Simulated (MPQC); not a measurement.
**FH2Si (SMILES F[SiH2]) at 6 levels**

Aim: a comparison of 6 runs (UHF/STO-3G, UHF/def2-SVP, UB3LYP/3-21G, UPBE/6-31G, UPBE0/def2-SVP, UPBE/6-311+G**) of FH2Si. 

The calculation is run with MPQC 2.3.1.

**1. The structure to begin with**

The species is FH2Si (4 atoms), typed as a doublet with charge 0. SMILES: `F[SiH2]`. Geometry: a GFN2-xTB relaxation, a rough one for these elements and not checked as a minimum.

Bond lengths: F1–Si2 1.621 Å, Si2–H3 1.448 Å, Si2–H4 1.448 Å. Angles: F1–Si2–H3 104.7°, F1–Si2–H4 104.7°, H3–Si2–H4 120.2°.

**2. Energy and forces at UHF/STO-3G (run 1)**

input.in

```
% emacs should use -*- KeyVal -*- mode
molecule<Molecule>: (
   symmetry = c1
   unit = angstrom
   { atoms geometry } = {
      F  [ 1.205590       0.647540      -0.425510 ]
      Si [ -0.122150      -0.264920      -0.246870 ]
      H  [ -1.219930       0.678520      -0.261640 ]
      H  [ 0.136490      -1.061140       0.934020 ]
   }
)
basis<GaussianBasisSet>: (
   name = "STO-3G"
   molecule = $:molecule
   basisdir = "."
   puream = yes
)
mpqc: (
   checkpoint = no
   savestate = no
   restart = no
   do_energy = yes
   do_gradient = yes
   optimize = no
   mole<UHF>: (
      molecule = $:molecule
      basis = $:basis
      total_charge = 0
      multiplicity = 2
      memory = 1000000000
      print_evals = yes
      print_npa = yes
      maxiter = 120
      value_accuracy = 1e-08
      guess_wavefunction<UHF>: (
         molecule = $:molecule
         total_charge = 0
         multiplicity = 2
         memory = 1000000000
         value_accuracy = 1e-3
         basis<GaussianBasisSet>: (
            name = "STO-3G"
            molecule = $:molecule
         )
      )
   )
)
```

The basis set STO-3G is read from a file made from the Basis Set Exchange's data (not shown).

On the command line:

```bash
$ mpqc input.in > input.out
```

The log of the run:

```text
MPQC: Massively Parallel Quantum Chemistry
                                   Version 2.3.1

  Using IntegralV3 by default for molecular integrals evaluation

      USCF::init: total charge = 0

      alpha = [ 13 ]
      beta  = [ 12 ]

  USCF::init: total charge = 0

  alpha = [ 13 ]
  beta  = [ 12 ]

  Molecular formula H2FSi

  MPQC options:
    matrixkit     = <ReplSCMatrixKit>
    restart       = no
    checkpoint    = no
    savestate     = no
    do_energy     = yes
    do_gradient   = yes
    optimize      = no
    write_pdb     = no
    print_mole    = yes
    print_timings = yes

  SCF::compute: energy accuracy = 1.0000000e-08

  nuclear repulsion energy =   55.4994612928

  Using guess wavefunction as starting vector

      SCF::compute: energy accuracy = 1.0000000e-03

      nuclear repulsion energy =   55.4994612928

      Starting from core Hamiltonian guess

[... 7 lines left out ...]
      iter     3 energy = -384.7415820370 delta = 3.67871e-02
[... 7 lines left out ...]
      total scf energy = -384.7499215476
[... 9 lines left out ...]
  iter     4 energy = -384.6971444093 delta = 6.14173e-02
[... 3 lines left out ...]
  iter     8 energy = -384.7518897151 delta = 2.69897e-03
[... 3 lines left out ...]
  iter    12 energy = -384.7500511428 delta = 4.05756e-05
[... 3 lines left out ...]
  iter    16 energy = -384.7500541926 delta = 1.79328e-04
[... 3 lines left out ...]
  iter    20 energy = -384.7500555130 delta = 2.46745e-06
[... 3 lines left out ...]
  iter    24 energy = -384.7500532951 delta = 1.15498e-07
[... 3 lines left out ...]
  iter    28 energy = -384.7500532951 delta = 3.17289e-08
[... 16 lines left out ...]
  Gradient of the MolecularEnergy:
[... 32 lines left out ...]

  Electronic basis:
    GaussianBasisSet:
      nbasis = 16
      nshell = 10
      nprim  = 30
      name = "STO-3G"
  Natural Population Analysis:
     n   atom    charge     ne(S)     ne(P)
      1    F   -0.359401  3.927965  5.431436
      2   Si    0.814761  5.207625  7.977615
      3    H   -0.227678  1.227678
      4    H   -0.227681  1.227681

  SCF Parameters:
    maxiter = 120
    density_reset_frequency = 10
    level_shift = 0.250000

  UnrestrictedSCF Parameters:
    charge = 0.0000000000
    nalpha = 13
    nbeta = 12
    alpha = [ 13 ]
    beta  = [ 12 ]

                               CPU Wall
mpqc:                         0.07 0.07
  NAO:                        0.00 0.00
  calc:                       0.06 0.06
    compute gradient:         0.02 0.02
      nuc rep:                0.00 0.00
      one electron gradient:  0.00 0.00
      overlap gradient:       0.00 0.00
      two electron gradient:  0.02 0.02
    vector:                   0.04 0.04
      density:                0.00 0.00
      evals:                  0.00 0.00
[... 7 lines of this table left out ...]
  input:                      0.01 0.01
```

Run time: 0.14 s. Hardware: 1 thread of Arm Neoverse V2, shared host.

**3. Energy and forces at UHF/def2-SVP (run 2)**

run.in

```
% emacs should use -*- KeyVal -*- mode
molecule<Molecule>: (
   symmetry = c1
   unit = bohr
   { atoms geometry } = {
      F  [ 2.27823492     1.22367325    -0.80409736 ]
      Si [ -0.23083005    -0.50062624    -0.46651669 ]
      H  [ -2.30533359     1.28221697    -0.49442794 ]
      H  [ 0.25792872    -2.00526398     1.76504199 ]
   }
)
basis<GaussianBasisSet>: (
   name = "def2-SVP"
   molecule = $:molecule
   basisdir = "."
   puream = yes
)
mpqc: (
   checkpoint = no
   savestate = no
   restart = no
   do_energy = yes
   do_gradient = yes
   optimize = no
   mole<UHF>: (
      molecule = $:molecule
      basis = $:basis
      total_charge = 0
      multiplicity = 2
      memory = 1000000000
      print_evals = yes
      print_npa = yes
      maxiter = 120
      value_accuracy = 1e-08
      guess_wavefunction<UHF>: (
         molecule = $:molecule
         total_charge = 0
         multiplicity = 2
         memory = 1000000000
         value_accuracy = 1e-3
         basis<GaussianBasisSet>: (
            name = "STO-2G"
            molecule = $:molecule
         )
      )
   )
)
```

The basis set def2-SVP is read from a file made from the Basis Set Exchange's data (not shown).

On the command line:

```bash
$ mpqc -o run.out run.in
```

The log of the run, shortened:

```text
MPQC: Massively Parallel Quantum Chemistry
[...]
      USCF::init: total charge = 0
[...]
      iter     1 energy = -373.2142601978 delta = 5.70621e-01
[...]
  iter    22 energy = -389.3632572160 delta = 4.37554e-08
[...]
  Gradient of the MolecularEnergy:
[... 32 lines left out ...]
  Electronic basis:
    GaussianBasisSet:
      nbasis = 42
      nshell = 20
      nprim  = 40
      name = "def2-SVP"
  Natural Population Analysis:
     n   atom    charge     ne(S)     ne(P)     ne(D)
      1    F   -0.704978  3.906404  5.795579  0.002995
      2   Si    1.282626  5.053060  7.618343  0.045972
[...]
    nalpha = 13
    nbeta = 12
[...]
```

It took 1.1 s on 1 thread of Arm Neoverse V2, shared host.

Runs 3 to 4 aren't shown in full; the table further down has their settings and results.

**4. Energy and forces at UPBE0/def2-SVP (run 5)**

job.in

```
% FH2Si
molecule<Molecule>: (
    symmetry = c1
    unit = angstrom
    { atoms geometry } = {
        F  [ 1.205590 0.647540 -0.425510 ]
        Si [ -0.122150 -0.264920 -0.246870 ]
        H  [ -1.219930 0.678520 -0.261640 ]
        H  [ 0.136490 -1.061140 0.934020 ]
    }
)
basis<GaussianBasisSet>: (
    name = "def2-SVP"
    molecule = $:molecule
    basisdir = "."
    puream = yes
)
mpqc: (
    checkpoint = no
    savestate = no
    restart = no
    do_energy = yes
    do_gradient = yes
    optimize = no
    mole<UKS>: (
        molecule = $:molecule
        basis = $:basis
        total_charge = 0
        multiplicity = 2
        memory = 1000000000
        print_evals = yes
        print_npa = yes
        maxiter = 120
        value_accuracy = 1e-08
        functional<SumDenFunctional>: (
            a0 = 0.25
            coefs = [ 0.75 1 ]
            funcs: [ <PBEXFunctional>: () <PBECFunctional>: () ]
        )
        integrator<RadialAngularIntegrator>: ( grid = xfine )
        guess_wavefunction<UHF>: (
            molecule = $:molecule
            total_charge = 0
            multiplicity = 2
            memory = 1000000000
            value_accuracy = 1e-3
            basis<GaussianBasisSet>: (
                name = "MINI (Huzinaga)"
                molecule = $:molecule
            )
        )
    )
)
```

The basis set def2-SVP is read from a file made from the Basis Set Exchange's data (not shown).

On the command line:

```bash
$ mpqc -o job.out job.in
```

The log of the run, shortened:

```text
MPQC: Massively Parallel Quantum Chemistry
[...]
      USCF::init: total charge = 0
[...]
      iter     4 energy = -387.2588337097 delta = 1.52462e-02
[...]
  Integrated electron density error = -0.000002544914
  iter    19 energy = -390.1291625839 delta = 1.39082e-07
  Integrated electron density error = -0.000002544913
[... 1 line left out ...]
  Integrated electron density error = -0.000002544914
[... 1 line left out ...]
  Integrated electron density error = -0.000002544913
  iter    22 energy = -390.1291625820 delta = 1.83141e-08
  Integrated electron density error = -0.000002544914
[... 9 lines left out ...]
  Integrated electron density error = -0.000002545609
[... 7 lines left out ...]
  Gradient of the MolecularEnergy:
[... 43 lines left out ...]
        2   Si    1.093715  5.136109  7.733946  0.036230
        3    H   -0.231518  1.229047  0.002471
        4    H   -0.231520  1.229050  0.002471
    SCF Parameters:
      maxiter = 120
      density_reset_frequency = 10
      level_shift = 0.250000
    UnrestrictedSCF Parameters:
      charge = 0.0000000000
      nalpha = 13
      nbeta = 12
[...]
```

It took 20 s on 1 thread of Arm Neoverse V2, shared host.

**5. Energy and gradient at UPBE/6-311+G(d,p) (run 6)**

mol.in

```
% emacs should use -*- KeyVal -*- mode
molecule<Molecule>: (
   symmetry = c1
   unit = angstrom
   { atoms geometry } = {
      F  [ 1.205590     0.647540    -0.425510 ]
      Si [ -0.122150    -0.264920    -0.246870 ]
      H  [ -1.219930     0.678520    -0.261640 ]
      H  [ 0.136490    -1.061140     0.934020 ]
   }
)
basis<GaussianBasisSet>: (
   name = "6-311+G**"
   molecule = $:molecule
   basisdir = "."
   puream = yes
)
mpqc: (
   checkpoint = no
   savestate = no
   restart = no
   do_energy = yes
   do_gradient = yes
   optimize = no
   mole<UKS>: (
      molecule = $:molecule
      basis = $:basis
      total_charge = 0
      multiplicity = 2
      memory = 1000000000
      print_evals = yes
      print_npa = yes
      maxiter = 120
      value_accuracy = 1e-08
      functional<StdDenFunctional>: ( name = "PBE" )
      integrator<RadialAngularIntegrator>: ( grid = xfine )
      guess_wavefunction<UHF>: (
         molecule = $:molecule
         total_charge = 0
         multiplicity = 2
         memory = 1000000000
         value_accuracy = 1e-3
         basis<GaussianBasisSet>: (
            name = "STO-3G"
            molecule = $:molecule
         )
      )
   )
)
```

The basis set 6-311+G** is read from a file made from the Basis Set Exchange's data (not shown).

On the command line:

```bash
$ mpqc -o mol.out mol.in
```

The log of the run, shortened:

```text
MPQC: Massively Parallel Quantum Chemistry
[...]
      USCF::init: total charge = 0
[...]
      iter     5 energy = -384.7497688790 delta = 4.79437e-03
[...]
  Integrated electron density error = -0.000002098688
  iter    20 energy = -390.3149564358 delta = 8.13060e-08
  Integrated electron density error = -0.000002098685
[... 1 line left out ...]
  Integrated electron density error = -0.000002098683
[... 1 line left out ...]
  Integrated electron density error = -0.000002098683
  iter    23 energy = -390.3149564372 delta = 1.73904e-08
  Integrated electron density error = -0.000002098683
[... 9 lines left out ...]
  Integrated electron density error = -0.000002109109
[... 7 lines left out ...]
  Gradient of the MolecularEnergy:
[... 44 lines left out ...]
        3    H   -0.201929  1.198354  0.003575
        4    H   -0.201933  1.198357  0.003575
    SCF Parameters:
      maxiter = 120
      density_reset_frequency = 10
      level_shift = 0.250000
    UnrestrictedSCF Parameters:
      charge = 0.0000000000
      nalpha = 13
      nbeta = 12
[...]
```

It took 46 s on 1 thread of Arm Neoverse V2, shared host; peak memory 0.52 GiB.

**6. Overview of the runs**

| run | level | starting guess | integration grid | energy (Eh) | ⟨S²⟩ | largest force (eV/Å) | wall time |
| --- | --- | --- | --- | --- | --- | --- | --- |
| 1 | UHF/STO-3G | STO-3G | – | -384.750053 | 0.752 | 0.866 | 0.14 s |
| 2 | UHF/def2-SVP | STO-2G | – | -389.363257 | 0.752 | 1.250 | 1.1 s |
| 3 | UB3LYP/3-21G | huckel STO-3G | xfine | -388.442269 | 0.751 | 1.812 | 8.1 s |
| 4 | UPBE/6-31G | STO-2G | xfine | -390.188444 | 0.751 | 3.505 | 9.9 s |
| 5 | UPBE0/def2-SVP | MINI (Huzinaga) | xfine | -390.129163 | 0.751 | 1.192 | 20 s |
| 6 | UPBE/6-311+G** | STO-3G | xfine | -390.314956 | 0.751 | 1.117 | 46 s |

**7. Results**

| quantity | value |
| --- | --- |
| run 6: total energy | -390.31496 Eh |
| run 6: ⟨S²⟩ | 0.751 |
| run 6: largest force on an atom | 1.117 eV/Å |

Totals of different functionals can't be ranked against each other. All runs together took 85 s, the longest 46 s.
